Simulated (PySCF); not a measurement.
# AlNH2Cl (SMILES [NH2][Al][Cl]) at UPBE0/cc-pVTZ

Aim: the vertical doublet–quartet gap of AlNH2Cl at UPBE0/cc-pVTZ, from 2 runs. 

The results are computed with PySCF 2.14.0.

## Step 1: The molecule

The species is AlNH2Cl (5 atoms), meant as a doublet with charge 0. As SMILES, `[NH2][Al][Cl]`. The shape is that of a PBE0-D4/def2-TZVP optimisation. This is one conformer, not always the lowest.

Bond lengths: N1–Al2 1.765 Å, Al2–Cl3 2.116 Å, N1–H4 1.007 Å, N1–H5 1.009 Å. Angles: N1–Al2–Cl3 116.7°, Al2–N1–H4 124.9°, Al2–N1–H5 124.1°, H4–N1–H5 111.0°.

## Step 2: A single-point energy at UPBE0/cc-pVTZ

Contents of run.py:

```python
from pyscf import gto, dft

mol = gto.M(
    atom='''
N     -0.549400     0.461700    -0.232000
Al     0.402600    -0.291600     1.049100
Cl     1.907000    -1.649700     0.440800
H     -1.293600     1.123300    -0.083500
H     -0.416600     0.282700    -1.215900
''',
    basis='cc-pvtz',
    max_memory=1860,
    verbose=3,
    spin=1,
    charge=0,
)

mf = dft.UKS(mol)
mf.xc = 'pbe0'
mf.grids.level = 3
mf.conv_tol = 1e-10
mf.kernel()
if not mf.converged:
    mf = mf.newton().run(mf.mo_coeff, mf.mo_occ)

etot = mf.e_tot
print('Final energy', etot)
```

Started as:

```
$ OMP_NUM_THREADS=1 python run.py
```

The log of the run:

```text
converged SCF energy = -758.376918027085  <S^2> = 0.75210048  2S+1 = 2.0020994
Final energy -758.3769180270853
```

Run time: 15 s. Hardware: 1 thread of Intel Xeon Platinum 8488C (Sapphire Rapids), shared host; peak memory 0.69 GiB.

## Step 3: The quartet

Contents of mol.xyz:

```xyz
5
AlClH2N
N     -0.549400     0.461700    -0.232000
Al     0.402600    -0.291600     1.049100
Cl     1.907000    -1.649700     0.440800
H     -1.293600     1.123300    -0.083500
H     -0.416600     0.282700    -1.215900
```

Contents of calc.py:

```python
from pyscf import gto, dft

mol = gto.M(
    atom='mol.xyz',
    spin=3,
    max_memory=1860,
    basis='cc-pvtz',
    verbose=3,
)

calc0 = dft.UKS(mol)
calc0.xc = 'pbe0'
calc0.conv_tol = 1e-10
calc0.grids.level = 3
calc0.kernel()
if not calc0.converged:
    calc0 = calc0.newton().run(calc0.mo_coeff, calc0.mo_occ)

e_final = calc0.e_tot
print('E(%s) = %.9f' % ('PBE0', e_final))
```

Started as:

```
$ OMP_NUM_THREADS=1 python calc.py
```

The log of the run:

```text
WARN: HOMO -0.0420430356595443 >= LUMO -0.330332934044703

WARN: HOMO -0.104340802988158 >= LUMO -0.225062006681867

WARN: HOMO -0.101043278256796 >= LUMO -0.235391899580224

WARN: HOMO -0.107091034464684 >= LUMO -0.251295825667716

WARN: HOMO -0.107392268543864 >= LUMO -0.239022337665689

WARN: HOMO -0.106580585495269 >= LUMO -0.238405333617374

WARN: HOMO -0.107360794410335 >= LUMO -0.238323018876333

WARN: HOMO -0.107210984369786 >= LUMO -0.238127710550879

WARN: HOMO -0.107258132128067 >= LUMO -0.238120518421715

WARN: HOMO -0.107278734797925 >= LUMO -0.238130839991038

WARN: HOMO -0.107289807399601 >= LUMO -0.23814304695741

WARN: HOMO -0.107288013719533 >= LUMO -0.238141862210679

WARN: HOMO -0.107288455457585 >= LUMO -0.238141387240852

WARN: HOMO -0.107288186735957 >= LUMO -0.238140744103225

converged SCF energy = -758.188526420187  <S^2> = 3.7549964  2S+1 = 4.0024974
E(PBE0) = -758.188526420
```

Wall time 20 s (1 thread of Intel Xeon Platinum 8488C (Sapphire Rapids), shared host); peak memory 0.69 GiB.

## Step 4: Outcome

Level: UPBE0/cc-pVTZ.

| quantity | value |
| --- | --- |
| doublet: total energy | -758.37692 Eh |
| doublet: dipole moment | 2.36 D |
| doublet: HOMO energy (highest over α and β) | -6.13 eV |
| doublet: LUMO energy (lowest over α and β) | -2.61 eV |
| doublet: ⟨S²⟩ | 0.752 |
| quartet: total energy | -758.18853 Eh |
| quartet: dipole moment | 6.58 D |
| quartet: HOMO energy (highest over α and β) | -2.92 eV |
| quartet: ⟨S²⟩ | 3.755 |
| vertical energy of the quartet above the doublet | 5.126 eV |

In words: At this shape the quartet lies 5.13 eV (495 kJ/mol) above the doublet. Mulliken charges (quartet) run from -0.30 on Al2 to +0.18 on N1.
